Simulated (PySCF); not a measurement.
Computed with PySCF with B3LYP-D3(BJ)/def2-TZVP. All species are isolated molecules in the gas phase. One relaxed conformer stands for a flexible species; it need not be the lowest. B3LYP has the VWN-RPA correlation part, as in Gaussian. Delta-SCF ions had no search for a lower state. Excitations are Tamm–Dancoff values on a coarser integration grid. The basis has no diffuse functions, so Rydberg states are missing or too high.

Reference species (SMILES): `CC(C)=O` (neutral, multiplicity 1).

| Quantity | Result |
|---|---|
| S1 excitation (TDA) | 4.49 eV |
| vertical ionisation energy (Delta-SCF) | 9.62 eV |

Changed species: `C(=C\O)/C` (C–C–O–H torsion 180°).

**Question.** What does the change do to the S1 excitation (TDA) and vertical ionisation energy (Delta-SCF)?

**Answer.** the S1 excitation (TDA) rises by 1.09 eV, to 5.58 eV; the vertical ionisation energy (Delta-SCF) falls by 0.99 eV, to 8.63 eV.
